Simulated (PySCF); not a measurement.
Species: C5H8.
Geometry (PBE0-D3(BJ)/def2-SVP, Å), atoms numbered from 1 in this order:
```xyz
13
C5H8 angstrom
C      2.3420    0.4278    0.4078
C      1.0730    0.1959    0.1867
C     -0.2012   -0.0366   -0.0354
C     -1.0649    0.9435   -0.7824
C     -0.8678   -1.2967    0.4458
H      2.6789    0.9517    1.3097
H      3.1141    0.1071   -0.3011
H     -0.5008    1.8324   -1.0934
H     -1.9111    1.2695   -0.1542
H     -1.4963    0.4718   -1.6815
H     -1.7048   -1.0561    1.1229
H     -0.1675   -1.9529    0.9788
H     -1.2935   -1.8570   -0.4038
```

Lines to be assigned: C 1s: 289.90 (area 1), 290.17 (area 1), 290.53 (area 1), 290.70 (area 2) eV.

The calculation used delta-SCF UKS SCAN, pcX-2 on the ionised atom, pcseg-1 elsewhere, spin-free X2C in PySCF. Geometry: PBE0-D3(BJ)/def2-SVP; no solvent, vibrations or thermal averaging.

(1) Order the carbon atoms by C 1s binding energy.

Results:

(1) 289.90 eV: C2 (central carbon of cumulated double bonds); 290.17 eV: C1 (outer carbon of cumulated double bonds); 290.53 eV: C3 (outer carbon of cumulated double bonds); 290.70 eV: C4/C5 (methyl carbon). The listed C 1s values span 0.80 eV, from C2 (bonded to 2 C (double bond)) to C4/C5 (bonded to C and 3 H). The widest gap between neighbouring values is 0.36 eV, between 290.17 and 290.53 eV.

Bonded neighbours of each site: C1: C (double bond) and 2 H; C2: 2 C (double bond); C3: C (double bond) and 2 C; C4/C5: C and 3 H.

**Question.** Give the binding energy of C 1s of C4/C5 in hartree and in kJ/mol.

**Answer.** 290.70 eV = 10.6830 Eh = 28048 kJ/mol.

The first atom of each set that the bonding makes equivalent was ionised and stands for the set. Spin contamination (⟨S²⟩ against 0.75 for a pure doublet) is marked for C 1s of C2 (0.87), which makes this value less certain.

The PySCF run behind this (13 atoms in its input) took 30 s of wall time on one thread (processor not recorded).
